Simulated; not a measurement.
**Structure relaxation of V2N3**

Theory: DFT PBE, scalar-relativistic, plane waves, PAW. Cutoff 420 eV, Γ-centred k mesh, Gaussian smearing, no spin polarisation in the final step.

The start puts V2N3 on the tetradymite structure type (R-3m, No. 166), with V in place of Bi, N in place of Te, at a guessed volume.

```yaml
crystal:
  lattice:
    - [1.39274, 0.80410, 6.45604]
    - [-1.39274, 0.80410, 6.45604]
    - [0.00000, -1.60819, 6.45604]
  atoms:
    - { symbol: V, position: [0.40000, 0.40000, 0.40000] }
    - { symbol: V, position: [0.60000, 0.60000, 0.60000] }
    - { symbol: N, position: [0.00000, 0.00000, 0.00000] }
    - { symbol: N, position: [0.20950, 0.20950, 0.20950] }
    - { symbol: N, position: [0.79050, 0.79050, 0.79050] }
```

Steps on the 6×6×6 mesh (5 atoms). 12 of 17 steps are shown, and the free energy counts from the last. Trial steps that were taken back and renewals of the plane-wave basis can be among the rows.

```tsv
step	ΔF (meV/atom)	V (Å³/atom)	P (GPa)	largest force component (eV/Å)
1	298.3	8.68	7.68	3.316
2	132.6	9.38	0.07	2.048
4	28.2	10.13	-0.37	0.151
5	26.6	10.24	-0.05	0.219
7	9.0	10.32	2.14	0.040
8	5.9	10.61	0.97	0.019
10	5.7	11.03	0.14	0.004
11	1.5	11.03	0.27	0.001
13	1.9	11.40	0.14	0.024
14	0.3	11.40	0.17	0.023
16	0.9	11.65	0.00	0.002
17	0.0	11.65	0.01	0.002
```

A final relaxation ran on a 12×12×12 mesh. The relaxed crystal, R-3m (No. 166):

```cif
data_structure
_symmetry_space_group_name_H-M 'R-3m:H'
_symmetry_Int_Tables_number 166
_cell_length_a 2.9149
_cell_length_b 2.9149
_cell_length_c 24.0456
_cell_angle_alpha 90.000
_cell_angle_beta 90.000
_cell_angle_gamma 120.000
_cell_volume 176.94
loop_
_atom_site_label
_atom_site_type_symbol
_atom_site_symmetry_multiplicity
_atom_site_Wyckoff_symbol
_atom_site_fract_x
_atom_site_fract_y
_atom_site_fract_z
_atom_site_occupancy
V1 V 6 c 0.66667 0.33333 0.72212 1
N1 N 3 a 0.00000 0.00000 0.00000 1
N2 N 6 c 0.33333 0.66667 0.91032 1
```

```
Volume per atom          : 11.8 Å³
Density                  : 4.1 g/cm³
Energy over the elements : -0.54 eV/atom
Gap on the 12×12×12 mesh : 0 eV (a metal)
```

The zero of energy is the elements' standard structures at the same level (N₂ as a molecule); no fitted shifts are applied.

The final run used a 12×12×12 mesh on its 5-atom cell and 0.10 eV smearing. For metals, differences of a few meV/atom aren't resolved. Weakly bound directions are ill-defined at this level, which has no dispersion term.

A structure relaxed within its symmetry needn't be a true minimum.

Timing: 5 timed runs behind this needed 4 s to 4.1 min of wall time each (median 19 s), on one thread of AMD EPYC (Zen 3), where recorded. For example: PBE single point, 19 s; PBE cell relaxation (2 runs), 1.8 to 4.1 min each. Launch command of the longest: `dft run input.yaml --threads 1 --pin off --max-ram 2560MiB --backend cpu --events-out ev --progress --plain --runs-dir out`. Each time covers all that its run computed. Some hosts were shared, and the program was a development build.
